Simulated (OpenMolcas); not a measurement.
# A workflow on C2H3F2 (SMILES [CH2]C(F)F), part 2 of 2

OpenMolcas 26.06. The steps go on from the part before.

**5. The excited states at RASPT2(9,12)/ANO-XS-VDZ (DKH2, RICD fitting, ipea shift 0.25 Eh, pt2 variant SS, 3 states averaged) (run 18)**

Input file step18.inp:

```
>>> EXPORT MOLCAS_PRINT=2

&GATEWAY
  Coord
  7
  bohr
  C     -0.88439183     1.40425548    -0.04743213
  C      0.65913647    -0.91292669    -0.01795240
  F      0.94467409    -1.78465735     2.38634615
  F     -0.46449468    -2.77109439    -1.39631863
  H     -1.99819640     1.84815215    -1.70018659
  H     -0.71053702     2.74331542     1.48419090
  H      2.56946061    -0.65554599    -0.79538573
  Basis=ANO-XS-VDZ
  Group=NoSym
  RICD

&SEWARD
  Relativistic=R02E00

&RASSCF
  FileOrb=$CurrDir/step2.RasOrb
  Spin=2
  Nactel=9 2 2
  Inactive=12
  Ras1=3
  Ras2=4
  Ras3=5
  CIRoot=3 3 1
  OrbListing=Nothing
  OrbAppear=Compact

&CASPT2
  Multistate=all
  NoMultistate
```

The run is started by

```sh
export MOLCAS_MEM=1860
pymolcas step18.inp > step18.log
```

Standard output:

```text
--- Start Module: gateway ---

                                              &GATEWAY

                       available to each process: 1.9 GB of memory, 1 thread

++    Symmetry information:
      ---------------------

                    Character Table for C1

                             E
                    a        1  x, y, xy, Rz, z, xz, Ry, yz, Rx, I
--

++    Basis set information:
      ----------------------

      Basis set label: C.ANO-XS...3S2P.

      Electronic valence basis set:
      ------------------
      Associated Effective Charge   6.000000 au
      Associated Actual Charge      6.000000 au
      Nuclear Model: Finite nucleus - Gaussian distribution
        Gaussian exponent, Xi/bohr**(-2):  6.80775E+08

      Shell  nPrim  nBasis  Cartesian Spherical Contaminant
         s       8       3        X
         p       4       2        X

      Basis set label: F.ANO-XS...3S2P.

      Electronic valence basis set:
      ------------------
      Associated Effective Charge   9.000000 au
      Associated Actual Charge      9.000000 au
      Nuclear Model: Finite nucleus - Gaussian distribution
        Gaussian exponent, Xi/bohr**(-2):  5.35469E+08

      Shell  nPrim  nBasis  Cartesian Spherical Contaminant
         s       8       3        X
         p       4       2        X

      Basis set label: H.ANO-XS...2S.

      Electronic valence basis set:
      ------------------
      Associated Effective Charge   1.000000 au
      Associated Actual Charge      1.000000 au
      Nuclear Model: Finite nucleus - Gaussian distribution
        Gaussian exponent, Xi/bohr**(-2):  2.12482E+09

      Shell  nPrim  nBasis  Cartesian Spherical Contaminant
         s       4       2        X
--

++    Molecular structure info:
      -------------------------

                    ************************************************
                    **** Cartesian Coordinates / bohr, angstrom ****
                    ************************************************

     Center  Label                x              y              z                     x              y              z
        1      C1              -0.884392       1.404255      -0.047432             -0.468000       0.743100      -0.025100
        2      C2               0.659136      -0.912927      -0.017952              0.348800      -0.483100      -0.009500
        3      F3               0.944674      -1.784657       2.386346              0.499900      -0.944400       1.262800
        4      F4              -0.464495      -2.771094      -1.396319             -0.245800      -1.466400      -0.738900
        5      H5              -1.998196       1.848152      -1.700187             -1.057400       0.978000      -0.899700
        6      H6              -0.710537       2.743315       1.484191             -0.376000       1.451700       0.785400
        7      H7               2.569461      -0.655546      -0.795386              1.359700      -0.346900      -0.420900

                    ***************************************
                    *    InterNuclear Distances / bohr    *
                    ***************************************

               1 C1            2 C2            3 F3            4 F4            5 H5            6 H6
    1 C1       0.000000
    2 C2       2.784364        0.000000
    3 F3       4.408846        2.573344        0.000000
    4 F4       4.407874        2.572008        4.155402        0.000000
    5 H5       2.041862        4.185079        6.209472        4.876681        0.000000
    6 H6       2.041856        4.183365        4.904706        6.226282        3.549598        0.000000
    7 H7       4.090393        2.078458        3.746764        3.747206        5.286838        5.244722

               7 H7
    7 H7       0.000000

                    *******************************************
                    *    InterNuclear Distances / angstrom    *
                    *******************************************

               1 C1            2 C2            3 F3            4 F4            5 H5            6 H6
    1 C1       0.000000
    2 C2       1.473422        0.000000
    3 F3       2.333061        1.361755        0.000000
    4 F4       2.332547        1.361048        2.198944        0.000000
    5 H5       1.080507        2.214648        3.285911        2.580628        0.000000
    6 H6       1.080504        2.213742        2.595459        3.294807        1.878366        0.000000
    7 H7       2.164543        1.099872        1.982702        1.982936        2.797674        2.775388

               7 H7
    7 H7       0.000000

                    **************************************
                    *    Valence Bond Angles / degree    *
                    **************************************
                          Atom centers                 Phi
                      2 C2       1 C1       5 H5       119.46
                      2 C2       1 C1       6 H6       119.38
                      5 H5       1 C1       6 H6       120.73
                      1 C1       2 C2       3 F3       110.69
                      1 C1       2 C2       4 F4       110.69
                      1 C1       2 C2       7 H7       113.73
                      3 F3       2 C2       4 F4       107.72
                      3 F3       2 C2       7 H7       106.82
                      4 F4       2 C2       7 H7       106.89

           ***************************************************************
           *              Valence Dihedral Angles / degree               *
           ***************************************************************
                    Atom centers                       Phi1     Phi2     Theta
           5 H5       1 C1       2 C2       7 H7        119.46   113.73    88.11
           6 H6       1 C1       2 C2       7 H7        119.38   113.73   -84.51
           3 F3       2 C2       1 C1       5 H5        110.69   119.46  -151.62
           3 F3       2 C2       1 C1       6 H6        110.69   119.38    35.76
           4 F4       2 C2       1 C1       5 H5        110.69   119.46   -32.25
           4 F4       2 C2       1 C1       6 H6        110.69   119.38   155.14
--

            Nuclear Potential Energy            124.03988220 au

--- Stop Module: gateway /rc=_RC_ALL_IS_WELL_ ---

--- Start Module: seward ---

                                              &SEWARD

                       available to each process: 1.9 GB of memory, 1 thread

               SEWARD will generate:
                  Multipole Moment integrals up to order  2
                  Kinetic Energy integrals
                  Nuclear Attraction integrals (finite nuclei - Gaussian type)
                  One-Electron Hamiltonian integrals
                  Velocity integrals
                  Relativistic Douglas-Kroll-Hess integrals:
                    - Parametrization         : EXP
                    - DKH order of Hamiltonian: 2
                    - DKH order of Properties : 0
                         - multipole moment operators
                         - electric potential operators
                         - contact operators
                  Orbital angular momentum around (  0.0966  -1.1795   0.2615 )
                  Velocity quadrupole around (  0.0966  -1.1795   0.2615 )
                  RI decomposed two-electron repulsion integrals stored Cholesky style
                   - acCD auxiliary basis
                   - CD Threshold:   1.00E-04

                   Integrals are discarded if absolute value <: 1.00E-14
                   Integral cutoff threshold is set to       <: 1.00E-16

            Nuclear Potential Energy            124.03988220 au

      Basis set specifications :
      Symmetry species         a
      Basis functions           42

--- Stop Module: seward /rc=_RC_ALL_IS_WELL_ ---

--- Start Module: rasscf ---

                                              &RASSCF

                       available to each process: 1.9 GB of memory, 1 thread

      Header of the ONEINT file:
      --------------------------

      OrdInt status: non-squared

      Cartesian coordinates in angstrom:
      -----------------------------------------------------
      No.  Label        X            Y            Z
      -----------------------------------------------------
       1   C1        -0.46800000   0.74310000  -0.02510000
       2   C2         0.34880000  -0.48310000  -0.00950000
       3   F3         0.49990000  -0.94440000   1.26280000
       4   F4        -0.24580000  -1.46640000  -0.73890000
       5   H5        -1.05740000   0.97800000  -0.89970000
       6   H6        -0.37600000   1.45170000   0.78540000
       7   H7         1.35970000  -0.34690000  -0.42090000
      -----------------------------------------------------
      Nuclear repulsion energy =  124.03988220

++    Wave function specifications:
      -----------------------------

      Number of closed shell electrons          24
      Number of electrons in active shells       9
      Max number of holes in RAS1 space          2
      Max nr of electrons in RAS3 space          2
      Number of inactive orbitals               12
      Number of active orbitals                 12
      Number of secondary orbitals              18
      Spin quantum number                      0.5
      State symmetry                             1
--

++    Orbital specifications:
      -----------------------

      Symmetry species                           1
                                                 a
      Frozen orbitals                            0
      Inactive orbitals                         12
      Active orbitals                           12
      RAS1 orbitals                              3
      RAS2 orbitals                              4
      RAS3 orbitals                              5
      Secondary orbitals                        18
      Deleted orbitals                           0
      Number of basis functions                 42
--

++    CI expansion specifications:
      ----------------------------

      Number of CSFs                         10112
      Number of determinants                 19315
      Number of root(s) required                 3
      Root chosen for geometry opt.              3
      CI roots used                              1     2     3
      weights                                0.333 0.333 0.333
      highest root included in the CI            3
      max. size of the explicit Hamiltonian    200
--

++    Optimization specifications:
      ----------------------------

      RASSCF algorithm: LK RI/DF
      Maximum number of macro iterations       200
      Maximum number of SX iterations          100
      Threshold for RASSCF energy            1.000E-08
      Threshold for max MO rotation          1.000E-01
      Threshold for max BLB element          1.000E-04
      Level shift parameter                  5.000E-01
      Make Quasi-Newton update
--

      The MO-coefficients are taken from the file:
      step2.RasOrb
      Title: RASSCF average (pseudo-natural) orbitals

      Total molecular charge    0.00

      ************************************************************************************************************************
      *                                            Wave function control section                                             *
      ************************************************************************************************************************

                                         RASSCF iterations: Energy and convergence statistics
                                         ----------------------------------------------------

          iter iter root      energy       change     param      element    value   shift minimum  type update hh:mm:ss
 Nr of preliminary CI iterations:   5
        1   1   17    0  -276.29200368    0.00E+00   5.23E-01*  23  31 1 -5.63E-03*  0.62   0.00    SX    NO    0:00:01
        2   4   12    0  -276.31676833   -2.48E-02* -1.75E-01*  23  31 1 -5.91E-03*  0.60   0.00    SX    NO    0:00:01
        3   3   12    0  -276.32400687   -7.24E-03*  1.03E-01*  16  26 1  3.63E-03*  0.59   0.00    SX    NO    0:00:00
        4   4   12    0  -276.32670740   -2.70E-03*  7.70E-02    8  16 1  2.67E-03*  0.59   0.00    SX    NO    0:00:01
        5   4   12    0  -276.32801003   -1.30E-03* -1.44E-01*  15  20 1  2.06E-03*  0.59   2.50    QN   YES    0:00:01
        6   5   11    0  -276.32962760   -1.62E-03* -1.28E-01*  17  28 1 -2.28E-03*  0.59   1.87    QN   YES    0:00:01
        7   4   11    0  -276.33042460   -7.97E-04* -6.71E-02   16  26 1 -2.31E-03*  0.59   1.42    QN   YES    0:00:01
        8   4   11    0  -276.33071906   -2.94E-04*  5.52E-02   16  26 1 -2.20E-03*  0.59   1.77    QN   YES    0:00:01
        9   5   10    0  -276.33094987   -2.31E-04*  3.68E-02   15  20 1  1.64E-03*  0.59   1.79    LS   YES    0:00:01
       10   4   10    0  -276.33100631   -5.64E-05* -1.72E-02   15  20 1  1.52E-03*  0.59   1.21    QN   YES    0:00:01
       11   5   10    0  -276.33107792   -7.16E-05* -1.60E-02   15  20 1  1.41E-03*  0.59   2.01    LS   YES    0:00:01
       12   5   10    0  -276.33110252   -2.46E-05*  9.82E-03   15  20 1  1.31E-03*  0.59   1.11    QN   YES    0:00:01
       13   5   10    0  -276.33113232   -2.98E-05*  5.94E-02   15  20 1  1.21E-03*  0.59   2.50    QN   YES    0:00:01
       14   7    9    0  -276.33124419   -1.12E-04*  5.21E-02   15  32 1 -1.17E-03*  0.59   1.72    QN   YES    0:00:01
       15   6    9    0  -276.33129994   -5.58E-05*  5.61E-02   15  32 1 -1.60E-03*  0.59   2.40    LS   YES    0:00:01
       16   6    9    0  -276.33131250   -1.26E-05*  6.36E-03   15  32 1 -2.08E-03*  0.59   0.74    QN   YES    0:00:01
       17   5    9    0  -276.33135507   -4.26E-05*  6.03E-02   17  28 1 -1.39E-03*  0.59   2.50    QN   YES    0:00:01
       18   6    9    0  -276.33143908   -8.40E-05*  4.57E-02    9  27 1  1.14E-03*  0.59   1.27    QN   YES    0:00:01
       19   6    9    0  -276.33146946   -3.04E-05*  5.59E-02   15  32 1  1.11E-03*  0.59   2.50    LS   YES    0:00:01
       20   6    9    0  -276.33148555   -1.61E-05* -2.73E-02   15  32 1  1.65E-03*  0.59   1.22    QN   YES    0:00:01
       21   6    9    0  -276.33151568   -3.01E-05* -3.55E-02   17  28 1  1.45E-03*  0.59   2.50    LS   YES    0:00:01
       22   6    9    0  -276.33154214   -2.65E-05* -4.45E-02   17  28 1  1.44E-03*  0.59   2.50    LS   YES    0:00:01
       23   6    9    0  -276.33155481   -1.27E-05* -5.29E-03   17  28 1  1.43E-03*  0.59   1.09    QN   YES    0:00:01
       24   5    9    0  -276.33157807   -2.33E-05* -3.59E-02    9  27 1 -1.05E-03*  0.59   2.33    QN   YES    0:00:01
       25   6    9    0  -276.33161074   -3.27E-05* -4.12E-02   15  32 1 -7.54E-04*  0.59   1.46    QN   YES    0:00:01
       26   6    9    0  -276.33163192   -2.12E-05* -7.66E-02   17  28 1 -1.00E-03*  0.59   2.50    QN   YES    0:00:01
       27   7   10    0  -276.33166989   -3.80E-05* -8.23E-02   17  28 1 -1.53E-03*  0.59   2.14    QN   YES    0:00:01
[... 125 lines of this table left out ...]
      153   6    8    0  -276.33208477   -7.86E-08*  1.47E-03    8  23 1 -1.32E-04*  0.59   0.92    QN   YES    0:00:01
      154   5    8    0  -276.33208490   -1.25E-07*  2.68E-03    8  23 1 -1.22E-04*  0.59   1.61    QN   YES    0:00:01
      155   6    8    0  -276.33208507   -1.71E-07*  1.66E-03    8  18 1  1.78E-04*  0.59   0.98    QN   YES    0:00:01
      156   5    8    0  -276.33208515   -8.36E-08*  2.47E-03    8  18 1  1.91E-04*  0.59   2.50    LS   YES    0:00:01
      157   5    8    0  -276.33208516   -4.10E-09  -2.93E-03    8  18 1  2.11E-04*  0.59   0.34    QN   YES    0:00:01
      158   5    8    0  -276.33208529   -1.31E-07* -4.35E-03    9  29 1 -2.17E-04*  0.59   2.50    LS   YES    0:00:01
      159   5    8    0  -276.33208537   -8.30E-08* -6.41E-03    9  27 1 -3.19E-04*  0.59   2.50    LS   YES    0:00:01
      160   6    8    0  -276.33208525    1.21E-07* -5.13E-04    9  27 1 -4.84E-04*  0.59   0.12    QN   YES    0:00:01
      161   4    8    0  -276.33208561   -3.63E-07* -3.35E-03    9  27 1 -3.83E-04*  0.59   1.71    QN   YES    0:00:01
      162   5    8    0  -276.33208570   -8.84E-08* -1.45E-03    9  27 1  4.77E-04*  0.59   0.57    LS   YES    0:00:01
      163   5    7    0  -276.33208590   -2.01E-07*  1.37E-03    8  18 1  6.80E-05   0.59   0.87    QN   YES    0:00:01
      164   5    8    0  -276.33208604   -1.37E-07*  5.68E-03    9  27 1  2.74E-04*  0.59   1.64    QN   YES    0:00:01
      165   7    8    0  -276.33208565    3.85E-07*  3.19E-03    9  27 1  6.87E-04*  0.59   0.19    LS   YES    0:00:01
```

It took 3.9 min on 1 thread of Intel Xeon Platinum 8375C at 2.90GHz (Ice Lake), shared host.

The run was cut off at its time limit.

**6. The series**

| run | level | starting guess | task | partner | energy (Eh) | dipole moment (D) of the reference | wall time |
| --- | --- | --- | --- | --- | --- | --- | --- |
| 1 | ROHF/ANO-XS-VDZ (DKH2, RICD fitting) | – | energy | base | -276.423441 | 2.94 | 2.9 s |
| 2 | CASSCF(9,8)/ANO-XS-VDZ (DKH2, RICD fitting, 3 states averaged) | orbitals of step 1 | excited | base | -276.477309 | 3.00 | 4.8 s |
| 3 | MC-PDFT[ftLSDA](9,8)/ANO-XS-VDZ (DKH2, RICD fitting, 3 states averaged) | orbitals of step 2 | excited | base | -276.471429 | 3.00 | 4.5 s |
| 4 | PC-NEVPT2(9,8)/ANO-XS-VDZ (DKH2, RICD fitting, pt2 variant QD-PC-NEVPT2, 3 states averaged) | orbitals of step 2 | excited | base | -276.808010 | 3.00 | 8.4 s |
| 5 | CASSCF(9,8)/ANO-XS-VDZ (DKH2, RICD fitting, 3 states averaged, root 2) | orbitals of step 2 | optimise | base | not converged | – | 2.2 min |
| 6 | CASPT2(8,8)/ANO-XS-VDZ (DKH2, RICD fitting, ipea shift 0.25 Eh, pt2 variant SS) | orbitals of step 2 | energy | cation | -276.454813 | – | 5.4 s |
| 7 | MC-PDFT[ftrevPBE](9,8)/ANO-XS-VDZ (DKH2, RICD fitting, 3 states averaged) | orbitals of step 2 | excited | base | -277.765480 | – | 9 s |
| 8 | CASSCF(9,8)/ANO-XS-VDZ (DKH2, RICD fitting, 3 states averaged, root 1) | orbitals of step 2 | gradient | base | -276.477309 | 3.00 | 4.2 s |
| 9 | CASPT2[IPEA 0.15](9,8)/ANO-XS-VDZ (DKH2, RICD fitting, ipea shift 0.15 Eh, pt2 variant XDW, real shift 0.3 Eh, 3 states averaged) | orbitals of step 2 | excited | base | -276.815581 | 3.00 | 6.6 s |
| 10 | CASSCF(9,8)/ANO-XS-VDZ (DKH2, RICD fitting) | orbitals of step 2 | optimise | base | -276.482819 | 3.13 | 12 s |
| 11 | CASSCF(9,8)/ANO-XS-VDZ (DKH2, RICD fitting, 3 states averaged) | orbitals of step 2 | excited | base | -276.477309 | 3.00 | 3.6 s |
| 12 | CASSCF(9,8)/ANO-XS-VDZ (DKH2, RICD fitting, 3 states averaged, second multiplicity 4, second roots 4) | orbitals of step 2 | spin-orbit | base | -276.477309 | – | 9.9 s |
| 13 | CASPT2[IPEA 0](9,8)/ANO-XS-VDZ (DKH2, RICD fitting, ipea shift 0 Eh, pt2 variant XDW, 4 states averaged, weight exponent 10) | orbitals of step 2 | excited | base | -276.812112 | 3.34 | 11 s |
| 14 | CASPT2[IPEA 0](9,8)/ANO-XS-VDZ (DKH2, RICD fitting, ipea shift 0 Eh, pt2 variant SS, 3 states averaged, sigma1 shift 0.2) | orbitals of step 2 | excited | base | -276.818171 | 3.00 | 6.6 s |
| 15 | CASPT2(9,8)/ANO-XS-VDZ (DKH2, RICD fitting, ipea shift 0.25 Eh, pt2 variant RMS, 3 states averaged) | orbitals of step 2 | excited | base | -276.816406 | 3.00 | 7.2 s |
| 16 | CASPT2(9,8)/ANO-XS-VDZ (DKH2, RICD fitting, ipea shift 0.25 Eh, multiplet size 2, pt2 variant SS, real shift 0.3 Eh) | orbitals of step 2 | magnetism | base | -276.813901 | – | 6.9 s |
| 17 | CASPT2(9,8)/ANO-XS-VDZ (DKH2, RICD fitting, ipea shift 0.25 Eh, pt2 variant XMS, real shift 0.3 Eh, 3 states averaged) | orbitals of step 2 | excited | C2–F4 2.04 Å | -276.743890 | 2.70 | 15 s |
| 18 | RASPT2(9,12)/ANO-XS-VDZ (DKH2, RICD fitting, ipea shift 0.25 Eh, pt2 variant SS, 3 states averaged) | orbitals of step 2 | excited | base | timeout | – | 3.9 min |

**7. Results**

This closing draws on all 2 parts.

| quantity | value |
| --- | --- |
| distorted shape: energy of the lowest of 3 roots | -276.74389 Eh |
| distorted shape: dipole moment (CASSCF density) | 2.70 D |
| distorted shape: lowest excitation energy within this active space | 2.63 eV |

All runs together took 8.2 min, the longest 3.9 min. 2 of the 18 runs did not end normally.
